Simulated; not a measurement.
Geometry (Å), basis def2-TZVPD:
```xyz
9

O      0.00698    -0.00938     1.15639
C      0.01002     1.09121     0.35485
C     -0.00584    -1.09683     0.33720
C     -0.00057     0.72400    -0.94957
C     -0.01096    -0.70850    -0.96113
H      0.01993     2.04136     0.85814
H     -0.00977    -2.05502     0.82509
H     -0.00101     1.38402    -1.80017
H     -0.02086    -1.35463    -1.82227
```

Output of a run of the program:

```
WARN dft: RAYON_NUM_THREADS=4 ignored (pool sized by the plan → 4); use --threads N
Functional definition: PBE
integrals: 0.12 GiB planned
1084 factors; their error is unknown
mean field: 1.34 GiB planned
mean field evaluation 1: about -6231.9103 eV, gradient 5.6e1 eV
mean field evaluation 2: about -6210.0722 eV, gradient 8.9e1 eV
mean field evaluation 4: about -6244.9924 eV, gradient 8.1e0 eV
mean field evaluation 8: about -6245.2821 eV, gradient 2.4e-1 eV
mean field evaluation 16: about -6245.2307 eV, gradient 2.3e-3 eV
mean field evaluation 32: about -6244.4283 eV, gradient 3.6e0 eV
mean field -6245.23073559 eV, -229.5079963636 hartree, gradient 5.9e-5 eV, S^2 0.756367; 3 other end points of the search recorded, 0 dependent functions left out
reference -6245.23077600 eV, -229.5079978486 hartree; 18, 17 occupied and 206, 207 virtual orbitals, 1084 factors
Total energy: -6245.23077600 eV, -229.5079978486 hartree
```

Write an input that produces this run.

One answer among several that fit: 
Input:
```yaml
crystal:
  periodic: [false, false, false]
  atoms:
    - {symbol: O, position_ang: [0.00698159, -0.00938093, 1.15639185]}
    - {symbol: C, position_ang: [0.01002135, 1.09121187, 0.35485194]}
    - {symbol: C, position_ang: [-0.00584318, -1.09682594, 0.33719784]}
    - {symbol: C, position_ang: [-0.00057460, 0.72400222, -0.94957313]}
    - {symbol: C, position_ang: [-0.01096108, -0.70850213, -0.96113124]}
    - {symbol: H, position_ang: [0.01993172, 2.04136423, 0.85814072]}
    - {symbol: H, position_ang: [-0.00976940, -2.05501900, 0.82508919]}
    - {symbol: H, position_ang: [-0.00100663, 1.38402074, -1.80017025]}
    - {symbol: H, position_ang: [-0.02086345, -1.35463467, -1.82226699]}
basis:
  gaussian:
    orbitals: def2-TZVPD
hamiltonian:
  xc: {name: PBE}
total_charge: 1
magnetization: {spin_polarized: true, initial_magnetization: 1}
```
